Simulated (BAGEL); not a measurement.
# CH4S3 (SMILES CSSS): levels of theory compared

Aim: a comparison of 4 runs (B3LYP/6-31G*, B3LYP/cc-pVDZ, PBE0/cc-pVDZ, RI-MP2/cc-pVDZ) of CH4S3. 

Program for the calculation: BAGEL 1.2.2.

### Step 1. Starting point

CH4S3: 8 atoms, total charge 0, spin state singlet. SMILES: `CSSS`. The coordinates come from a PBE0-D4/def2-TZVP relaxation. This is one conformer, not always the lowest.

Bond lengths: C1–S2 1.801 Å, S2–S3 2.030 Å, S3–S4 2.056 Å, C1–H5 1.089 Å, C1–H6 1.092 Å, C1–H7 1.090 Å, S4–H8 1.347 Å. Angles: C1–S2–S3 102.8°, S2–S3–S4 107.7°, S2–C1–H5 110.8°, S2–C1–H6 106.4°, S2–C1–H7 110.2°, S3–S4–H8 98.3°, H5–C1–H6 109.6°, H5–C1–H7 110.6°, H6–C1–H7 109.1°.

### Step 2. A single-point energy at B3LYP/6-31G(d) (density fitting with qzvpp-jkfit, spherical functions) (run 1)

File input.json:

```json
{ "bagel" : [

{
  "title" : "molecule",
  "basis" : "6-31gs.json",
  "df_basis" : "qzvpp-jkfit",
  "angstrom" : true,
  "geometry" : [
    { "atom" : "C", "xyz" : [      -0.366300,       1.334000,      -0.435400 ] },
    { "atom" : "S", "xyz" : [       0.853800,       0.635100,       0.690700 ] },
    { "atom" : "S", "xyz" : [       1.307800,      -1.140400,      -0.181900 ] },
    { "atom" : "S", "xyz" : [      -0.177000,      -2.476100,       0.306200 ] },
    { "atom" : "H", "xyz" : [       0.045200,       1.431600,      -1.439100 ] },
    { "atom" : "H", "xyz" : [      -0.615700,       2.322700,      -0.044000 ] },
    { "atom" : "H", "xyz" : [      -1.264900,       0.717100,      -0.447100 ] },
    { "atom" : "H", "xyz" : [       0.309100,      -2.881100,       1.494900 ] }
  ]
},

{ "title" : "ks", "xc_func" : "b3lyp" },

{ "title" : "print", "file" : "orbitals.molden", "orbitals" : true }

]}
```

The basis set 6-31G* is read from a file made from the Basis Set Exchange's data (not shown).

On the command line:

```sh
BAGEL_NUM_THREADS=1 BAGEL input.json > input.out
```

Log:

```text
* using 1 threads per process

  ===============================================================
  ===============================================================

  *** Geometry ***

  { "atom" : "C", "xyz" : [     -0.692207,      2.520895,     -0.822787 ] },
  { "atom" : "S", "xyz" : [      1.613448,      1.200165,      1.305234 ] },
  { "atom" : "S", "xyz" : [      2.471384,     -2.155044,     -0.343741 ] },
  { "atom" : "S", "xyz" : [     -0.334482,     -4.679151,      0.578634 ] },
  { "atom" : "H", "xyz" : [      0.085416,      2.705332,     -2.719505 ] },
  { "atom" : "H", "xyz" : [     -1.163504,      4.389267,     -0.083148 ] },
  { "atom" : "H", "xyz" : [     -2.390315,      1.355123,     -0.844897 ] },
  { "atom" : "H", "xyz" : [      0.584114,     -5.444490,      2.824952 ] },

  Number of auxiliary basis functions:      531

  Since a DF basis is specified, we compute 2- and 3-index integrals:
    o Being stored without compression. Storage requirement is 0.025 GB

  Number of basis functions:       76
  Number of electrons      :       58

    * METHOD: MOLECULE                             0.29

  *** Kohn-Sham DFT ***

    * Removing 14712 points whose weight is below 1.00e-10
    * Grid points: 104536

  === Nuclear Repulsion ===
   278.6670297060

       - DIIS with orbital gradients will be used.

  === KS iteration (b3lyp / 6-31gs.json) ===
      0      -1195.03932637          0.13948717           0.39
      1      -1165.54919309          0.17679654           0.35
      2      -1186.16956700          0.14845961           0.35
      3      -1196.88636156          0.20119296           0.35
      4      -1231.83341434          0.04744756           0.35
      5      -1227.16931431          0.07264981           0.35
      6      -1234.92261760          0.01411990           0.36
      7      -1235.04568510          0.00692527           0.36
      8      -1235.06937241          0.00237383           0.36
      9      -1235.07339106          0.00044523           0.37
     10      -1235.07352236          0.00016119           0.36
     11      -1235.07353914          0.00003275           0.36
     12      -1235.07353983          0.00000725           0.36
     13      -1235.07353987          0.00000258           0.37
     14      -1235.07353987          0.00000054           0.36
     15      -1235.07353987          0.00000057           0.36
     16      -1235.07353987          0.00000005           0.36
     17      -1235.07353987          0.00000003           0.37
     18      -1235.07353987          0.00000001           0.37
     19      -1235.07353987          0.00000000           0.37
    * SCF iteration converged.

    * Permanent dipole moment:
           (    0.393505,    -0.305108,    -0.053794) a.u.

    * METHOD: KS                                   7.77

    * METHOD: PRINT                                0.02

  ===============================================================
```

Wall time 8.4 s (1 thread of Arm Neoverse V1, shared host); peak memory 0.42 GiB.

### Step 3. A single-point energy at B3LYP/cc-pVDZ (density fitting with qzvpp-jkfit) (run 2)

File dft.json:

```json
{ "bagel": [

{
  "title": "molecule",
  "basis": "cc-pvdz.json",
  "df_basis": "qzvpp-jkfit",
  "angstrom": true,
  "geometry": [
    { "atom": "C", "xyz": [      -0.366300,       1.334000,      -0.435400 ] },
    { "atom": "S", "xyz": [       0.853800,       0.635100,       0.690700 ] },
    { "atom": "S", "xyz": [       1.307800,      -1.140400,      -0.181900 ] },
    { "atom": "S", "xyz": [      -0.177000,      -2.476100,       0.306200 ] },
    { "atom": "H", "xyz": [       0.045200,       1.431600,      -1.439100 ] },
    { "atom": "H", "xyz": [      -0.615700,       2.322700,      -0.044000 ] },
    { "atom": "H", "xyz": [      -1.264900,       0.717100,      -0.447100 ] },
    { "atom": "H", "xyz": [       0.309100,      -2.881100,       1.494900 ] }
  ]
},

{ "title": "ks", "xc_func": "b3lyp" },

{ "title": "print", "file": "orbitals.molden", "orbitals": true }

]}
```

The basis set cc-pVDZ is read from a file made from the Basis Set Exchange's data (not shown).

On the command line:

```sh
BAGEL_NUM_THREADS=1 BAGEL dft.json > dft.out
```

Log:

```text
* using 1 threads per process

  ===============================================================
  ===============================================================

  *** Geometry ***

  { "atom" : "C", "xyz" : [     -0.692207,      2.520895,     -0.822787 ] },
  { "atom" : "S", "xyz" : [      1.613448,      1.200165,      1.305234 ] },
  { "atom" : "S", "xyz" : [      2.471384,     -2.155044,     -0.343741 ] },
  { "atom" : "S", "xyz" : [     -0.334482,     -4.679151,      0.578634 ] },
  { "atom" : "H", "xyz" : [      0.085416,      2.705332,     -2.719505 ] },
  { "atom" : "H", "xyz" : [     -1.163504,      4.389267,     -0.083148 ] },
  { "atom" : "H", "xyz" : [     -2.390315,      1.355123,     -0.844897 ] },
  { "atom" : "H", "xyz" : [      0.584114,     -5.444490,      2.824952 ] },

  Number of auxiliary basis functions:      531

  Since a DF basis is specified, we compute 2- and 3-index integrals:
    o Being stored without compression. Storage requirement is 0.033 GB

  Number of basis functions:       88
  Number of electrons      :       58

    * METHOD: MOLECULE                             0.30

  *** Kohn-Sham DFT ***

    * Removing 14712 points whose weight is below 1.00e-10
    * Grid points: 104536

  === Nuclear Repulsion ===
   278.6670297060

       - DIIS with orbital gradients will be used.

  === KS iteration (b3lyp / cc-pvdz.json) ===
      0      -1203.55878179          0.07594414           0.45
      1      -1148.98169627          0.15302502           0.44
      2      -1145.12489967          0.12417100           0.44
      3      -1188.23386277          0.13794248           0.43
      4      -1229.68663161          0.05989197           0.44
      5      -1233.06128835          0.04218866           0.44
      6      -1235.01289921          0.01023837           0.44
      7      -1234.99716146          0.01405836           0.44
      8      -1235.14311795          0.00225811           0.43
      9      -1235.14610928          0.00104870           0.44
     10      -1235.14690705          0.00025706           0.44
     11      -1235.14696397          0.00003622           0.43
     12      -1235.14696426          0.00002820           0.42
     13      -1235.14696493          0.00000928           0.43
     14      -1235.14696500          0.00000216           0.44
     15      -1235.14696501          0.00000064           0.44
     16      -1235.14696501          0.00000021           0.43
     17      -1235.14696501          0.00000008           0.43
     18      -1235.14696501          0.00000004           0.43
     19      -1235.14696501          0.00000001           0.43
    * SCF iteration converged.

    * Permanent dipole moment:
           (    0.345426,    -0.267695,    -0.054404) a.u.

    * METHOD: KS                                   9.38

    * METHOD: PRINT                                0.02

  ===============================================================
```

Wall time 9.9 s (1 thread of Arm Neoverse V1, shared host); peak memory 0.47 GiB.

Run 3 isn't shown in full; the table further down has it.

### Step 4. The energy at RI-MP2/cc-pVDZ (density fitting with qzvpp-jkfit) (run 4)

File calc.json:

```json
{ "bagel" : [

{
  "title" : "molecule",
  "basis" : "cc-pvdz.json",
  "df_basis" : "qzvpp-jkfit",
  "angstrom" : true,
  "geometry" : [
    { "atom" : "C", "xyz" : [   -0.366300,    1.334000,   -0.435400 ] },
    { "atom" : "S", "xyz" : [    0.853800,    0.635100,    0.690700 ] },
    { "atom" : "S", "xyz" : [    1.307800,   -1.140400,   -0.181900 ] },
    { "atom" : "S", "xyz" : [   -0.177000,   -2.476100,    0.306200 ] },
    { "atom" : "H", "xyz" : [    0.045200,    1.431600,   -1.439100 ] },
    { "atom" : "H", "xyz" : [   -0.615700,    2.322700,   -0.044000 ] },
    { "atom" : "H", "xyz" : [   -1.264900,    0.717100,   -0.447100 ] },
    { "atom" : "H", "xyz" : [    0.309100,   -2.881100,    1.494900 ] }
  ]
},
{
  "title" : "hf"
},
{
  "title" : "mp2",
  "ncore" : 16
}

]}
```

The basis set cc-pVDZ is read from a file made from the Basis Set Exchange's data (not shown).

On the command line:

```sh
BAGEL_NUM_THREADS=1 BAGEL calc.json > calc.out
```

Log:

```text
* using 1 threads per process

  ===============================================================
  ===============================================================

  *** Geometry ***

  { "atom" : "C", "xyz" : [     -0.692207,      2.520895,     -0.822787 ] },
  { "atom" : "S", "xyz" : [      1.613448,      1.200165,      1.305234 ] },
  { "atom" : "S", "xyz" : [      2.471384,     -2.155044,     -0.343741 ] },
  { "atom" : "S", "xyz" : [     -0.334482,     -4.679151,      0.578634 ] },
  { "atom" : "H", "xyz" : [      0.085416,      2.705332,     -2.719505 ] },
  { "atom" : "H", "xyz" : [     -1.163504,      4.389267,     -0.083148 ] },
  { "atom" : "H", "xyz" : [     -2.390315,      1.355123,     -0.844897 ] },
  { "atom" : "H", "xyz" : [      0.584114,     -5.444490,      2.824952 ] },

  Number of auxiliary basis functions:      531

  Since a DF basis is specified, we compute 2- and 3-index integrals:
    o Being stored without compression. Storage requirement is 0.033 GB

  Number of basis functions:       88
  Number of electrons      :       58

    * METHOD: MOLECULE                             0.29

  *** RHF ***

  === Nuclear Repulsion ===
   278.6670297060

      * DIIS with orbital gradients will be used.

  === RHF iteration (cc-pvdz.json) ===
      0      -1232.69424943          0.01086219           0.10
      1      -1232.77307455          0.00485137           0.09
      2      -1232.78908119          0.00139947           0.10
      3      -1232.79100478          0.00023670           0.10
      4      -1232.79107163          0.00006670           0.09
      5      -1232.79108109          0.00002607           0.09
      6      -1232.79108257          0.00000934           0.10
      7      -1232.79108278          0.00000282           0.09
      8      -1232.79108280          0.00000097           0.09
      9      -1232.79108280          0.00000025           0.10
     10      -1232.79108280          0.00000009           0.10
     11      -1232.79108280          0.00000003           0.10
     12      -1232.79108280          0.00000001           0.09
     13      -1232.79108280          0.00000000           0.09
    * SCF iteration converged.

    * Permanent dipole moment:
           (    0.400962,    -0.272404,    -0.047605) a.u.

    * METHOD: HF                                   1.52

  *** RHF ***

  === Nuclear Repulsion ===
   278.6670297060

      * DIIS with orbital gradients will be used.

  === RHF iteration (cc-pvdz.json) ===
      0      -1232.79108280          0.00000000           0.09
    * SCF iteration converged.

    * Permanent dipole moment:
           (    0.400962,    -0.272404,    -0.047605) a.u.

  === DF-MP2 calculation ===

    * freezing 16 orbitals
    * 3-index integral transformation done
    * assembly done

      MP2 correlation energy:   -0.5406736882      0.04

      MP2 total energy:       -1233.3317564920

    * METHOD: MP2                                  0.25

  ===============================================================
```

Wall time 2.2 s (1 thread of Arm Neoverse V1, shared host); peak memory 0.14 GiB.

### Step 5. The series

| run | level | frozen core orbitals | energy (Eh) | dipole moment (D) | HOMO energy (eV) | LUMO energy (eV) | wall time |
| --- | --- | --- | --- | --- | --- | --- | --- |
| 1 | B3LYP/6-31G* (density fitting with qzvpp-jkfit, spherical functions) | – | -1235.073540 | 1.27 | -6.77 | -1.27 | 8.4 s |
| 2 | B3LYP/cc-pVDZ (density fitting with qzvpp-jkfit) | – | -1235.146965 | 1.12 | -6.66 | -1.02 | 9.9 s |
| 3 | PBE0/cc-pVDZ (density fitting with qzvpp-jkfit) | – | -1234.635572 | 1.19 | -6.96 | -0.88 | 11 s |
| 4 | RI-MP2/cc-pVDZ (density fitting with qzvpp-jkfit) | 16 | -1233.331756 | – | – | – | 2.2 s |

### Step 6. Outcome

| quantity | value |
| --- | --- |
| run 4: total energy | -1233.33176 Eh |
| run 4: correlation energy (16 core orbitals frozen) | -540.7 mEh |

**Reading.** Over runs 1, 2, 3 the dipole moment (its size) runs from 1.12 D (B3LYP/cc-pVDZ) to 1.27 D (B3LYP/6-31G*). Over runs 1, 2, 3 the HOMO–LUMO gap runs from 5.51 eV (B3LYP/6-31G*) to 6.08 eV (PBE0/cc-pVDZ). The two ends differ in method and basis. Totals of different functionals can't be ranked against each other. All runs together took 31 s, the longest 11 s.
